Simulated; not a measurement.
# Which isomer of FH3NSi+ gives these data?

These gas-phase data were calculated for one isomer of FH3NSi+ at B3LYP-D3(BJ)/6-311G** (harmonic, unscaled wavenumbers; equilibrium rotational constants with average atomic masses):

- rotational constants: 18.45, 7.512, 5.495 GHz
- all wavenumbers above 1500 cm⁻¹: 3496, 3467, 3386, 1645, 1644

Candidates:

(1) `[NH2+]=[SiH]F`, a singlet
(2) `[NH3+][Si]F`, a singlet

Task: Which candidate do the data belong to?

Result: Candidate (2). 3 modes lie between 3250 and 3800 cm⁻¹, one for each N–H bond, while (1) has 2.

The same quantities for all candidates:

```tsv
	rotational constants (GHz)	wavenumbers above 1500 cm⁻¹	E above the lowest, B3LYP-D3(BJ)/6-311G** (kcal/mol)
(1)	31.76, 7.327, 5.953	3595, 3512, 2381, 1582	5.7
(2)	18.45, 7.512, 5.495	3496, 3467, 3386, 1645, 1644	0.0
```

Each candidate is one conformer. Programs: an electronic-structure code.

Run times: 4 timed runs behind this (inputs of 6 atoms) needed 4.8 to 27 s of wall time each, on one thread of Intel Xeon 6975P-C (Granite Rapids). The hosts were shared with other jobs. The program was a development build.
